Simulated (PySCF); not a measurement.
# NMR problem set

Theoretical values (PySCF 2.14): shieldings: GIAO PBE0/pcSseg-1, coordinates at the GFN2-xTB level. One conformer, non-relativistic Hamiltonian, gas phase, fast rotation and ring inversion assumed for equivalent nuclei.

References, each an isolated molecule treated in the same way: TMS for ¹H and ¹³C. Splittings of carbon signals by F and P are missing where no couplings were computed. Where no couplings were computed, multiplicities follow the n + 1 count of equivalent neighbours, and m marks all less simple cases (inequivalent or close neighbours, rings, F or P nearby). Shifts are as computed. Against solution values, carbons near 30 ppm lie about +3 ppm off and those near 130 ppm about +5 ppm. Of 1211 compounds with measured shifts, 218 miss one by over three times the rms of a fit or turn the order of signals round; such compounds aren't used in these exercises.

Q: C8H6. ¹H NMR (300 MHz, computed): δ 7.90 (d, 2H), 7.63 (m, 2H), 7.61 (m, 1H), 2.81 (s, 1H). ¹³C{¹H} NMR (computed): δ 139.6 (CH), 134.0 (CH), 133.8 (CH), 126.9 (C), 89.2 (C), 87.4 (CH). What is it?

A: `C#Cc1ccccc1`. Rings plus π bonds: 6 (1 ring in the answer). 6 carbon signals for 8 carbons: some carbons are equivalent by symmetry or fast rotation. Carbon types of the structure: 2 × C, 6 × CH, which accounts for all hydrogens. δC 139.6, 134.0, 133.8: aromatic CH; the aromatic region. δC 126.9: substituted aromatic carbon. δC 89.2: alkyne carbon; the triple bond shields along its axis, which puts it between sp3 and sp2 carbons. δC 87.4: terminal alkyne carbon; sp carbons lie upfield of alkene carbons because the cylindrical π system leaves one tensor component strongly shielded.

The data come from this structure; uniqueness wasn't tested.

Q: C6H16OSi2. ¹H NMR (400 MHz, computed): δ 4.78 (m, 1H), 0.90 (m, 2H), 0.88 (m, 3H), 0.82 (m, 2H), 0.37 (m, 2H), 0.09 (s, 6H). ¹³C{¹H} NMR (computed): δ 14.7 (CH2), 8.8 (CH3), -0.4 (CH3), -1.2 (CH2). Identify the compound.

A: `CC[Si](C)(C)O[SiH]1CC1`. Rings plus π bonds: 1 (1 ring in the answer). 4 carbon signals for 6 carbons: some carbons are equivalent by symmetry or fast rotation. Carbon types of the structure: 3 × CH2, 3 × CH3, leaving 1 H on heteroatoms. δC 8.8: methyl carbon; saturated and bonded to C and H only. δC -1.2: three-membered-ring carbon; carbons of three-membered rings are unusually shielded. δH 0.90, 0.37: hydrogen on a three-membered-ring carbon; cyclopropane-type protons are shielded by the ring. δH 0.09: hydrogen on a methyl carbon bonded to Si; an electropositive neighbour shields it, as in TMS itself.

This is the structure that produced the data.

Q: C8H6O2. ¹H NMR (300 MHz, computed): δ 6.65 (m, 1H), 6.44 (d, 1H), 3.93 (s, 3H), 3.50 (d, 1H). ¹³C{¹H} NMR (computed): δ 161.2 (C), 139.1 (CH), 130.0 (CH), 101.7 (CH), 98.4 (C), 89.4 (C), 86.8 (C), 53.8 (CH3). Identify the compound.

A: SMILES C#C/C=C/C#CC(=O)OC. Rings plus π bonds: 6 (no ring in the answer). 8 carbon signals for 8 carbons: no two carbons are equivalent. Carbon types of the structure: 4 × C, 3 × CH, 1 × CH3, which accounts for all hydrogens. δC 161.2: ester carbonyl carbon; lone-pair donation from the attached heteroatom keeps it upfield of a ketone carbonyl. δC 139.1, 130.0: alkene CH; as expected for a trigonal carbon in a double bond. δC 101.7: terminal alkyne carbon; sp carbons lie upfield of alkene carbons because the cylindrical π system leaves one tensor component strongly shielded. δC 98.4, 89.4, 86.8: alkyne carbon; sp carbons lie upfield of alkene carbons because the cylindrical π system leaves one tensor component strongly shielded.

The data come from this structure; uniqueness wasn't tested.

Q: C4H15PSi3. ¹H NMR (300 MHz, computed): δ 4.92 (m, 1H), 4.69 (m, 1H), 4.55 (m, 1H), 4.34 (m, 1H), 4.13 (m, 1H), 1.13 (m, 2H), 1.09 (d, 3H), 0.06 (m, 1H), -0.12 (m, 1H), -0.12 (m, 1H), -0.21 (m, 1H), -0.25 (m, 1H). ¹³C{¹H} NMR (computed): δ 13.9 (CH3), 7.3 (CH), -4.0 (CH2), -8.5 (CH2). What is it?

A: `InChI=1S/C4H15PSi3/c1-4-7-2-6-3-8(4)5/h4,8H,2-3,5-7H2,1H3/t4-,8-/m1/s1`. 4 carbon signals for 4 carbons: no two carbons are equivalent. Carbon types of the structure: 1 × CH, 2 × CH2, 1 × CH3, leaving 7 H on heteroatoms. δC 13.9: methyl carbon; a saturated carbon with 1 carbon neighbour and no heteroatom attached. δC 7.3: sp3 CH bonded to 2 Si; an electropositive neighbour leaves it electron-rich and shielded. δH 0.06: hydrogen on an sp3 CH bonded to 2 Si; an electropositive neighbour shields it, as in TMS itself. δH -0.12, -0.12, -0.21, -0.25: hydrogen on an sp3 CH2 bonded to 2 Si; an electropositive neighbour shields it, as in TMS itself.

The data come from this structure; uniqueness wasn't tested.

Time and hardware: 4 timed runs behind this (PBE0/pcSseg-1 NMR shielding; inputs of 14 to 25 atoms) took 16 s to 3.2 min of wall time each, on one thread of Intel Xeon at 2.5 GHz (where recorded). Some hosts were shared with other jobs.
